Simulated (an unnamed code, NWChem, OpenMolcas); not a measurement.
## Ligand exchange: C3H8S + AlH2(SH) → C2H6S2 + AlH2(CH3)

Species: C3H8S (1-propanethiol) `CCCS`, singlet; AlH2(SH), singlet; C2H6S2 (1,2-ethanedithiol) `SCCS`, singlet; AlH2(CH3), singlet. The partners trade CH3 for SH: C–CH3 and Al–SH bonds give way to C–SH and Al–CH3.

Shapes, held fixed at every level: PBE0-D4/def2-TZVP. Flexible molecules stand in one conformer, not always the lowest. Programs: unnamed code, NWChem 7.3.0, OpenMolcas 26.06. A level may come from different programs for different species; with the same settings they agree closely. Electronic energies: no zero-point or thermal term.

```json
{"level": "HF/STO-3G", "kind": "Hartree–Fock", "ΔE (kJ/mol)": "+92.1"}
{"level": "HF/3-21G", "kind": "Hartree–Fock", "ΔE (kJ/mol)": "+123.7"}
{"level": "HF/def2-SVP", "kind": "Hartree–Fock", "ΔE (kJ/mol)": "+145.3"}
{"level": "B3LYP/6-31G* (spherical functions)", "kind": "global hybrid", "ΔE (kJ/mol)": "+133.0"}
{"level": "PBE0/def2-SVP", "kind": "global hybrid", "ΔE (kJ/mol)": "+138.6"}
```

PBE0/def2-SVP gives ΔE = +138.6 kJ/mol; the levels span +92.1 to +145.3. The median of the levels is +133.0. No measured value is set beside it here. Rows in sets without polarisation functions are far from converged.

The unnamed code was a development build.
